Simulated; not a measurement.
Input:

Input:
```yaml
crystal:
  periodic: [false, false, false]
  atoms:
    - {symbol: C, position_ang: [0.69937568, 1.82728426, 0.00054562]}
    - {symbol: C, position_ang: [0.70156397, 0.30144699, 0.00086227]}
    - {symbol: C, position_ang: [-0.70156397, -0.30144699, -0.00086227]}
    - {symbol: C, position_ang: [-0.69937568, -1.82728426, -0.00054562]}
    - {symbol: H, position_ang: [1.71402131, 2.22985319, 0.00179956]}
    - {symbol: H, position_ang: [-1.71402131, -2.22985319, -0.00179956]}
    - {symbol: H, position_ang: [0.18459666, 2.21933891, 0.88117291]}
    - {symbol: H, position_ang: [0.18691897, 2.21897643, -0.88159613]}
    - {symbol: H, position_ang: [-0.18691897, -2.21897643, 0.88159613]}
    - {symbol: H, position_ang: [-0.18459666, -2.21933891, -0.88117291]}
    - {symbol: H, position_ang: [1.25015028, -0.06514793, -0.87321431]}
    - {symbol: H, position_ang: [1.24784513, -0.06478813, 0.87653194]}
    - {symbol: H, position_ang: [-1.24784513, 0.06478813, -0.87653194]}
    - {symbol: H, position_ang: [-1.25015028, 0.06514793, 0.87321431]}
basis:
  gaussian:
    orbitals: aug-cc-pVDZ
magnetization: {spin_polarized: false}
correlation: {method: ccsd_t, electrons: outside_noble_gas}
```

Q: Which total energy does the run end on?

A: -158.00833 Eh (CCSD(T)/aug-cc-pVDZ). The basis has 182 functions. The run takes roughly 50 core-seconds.
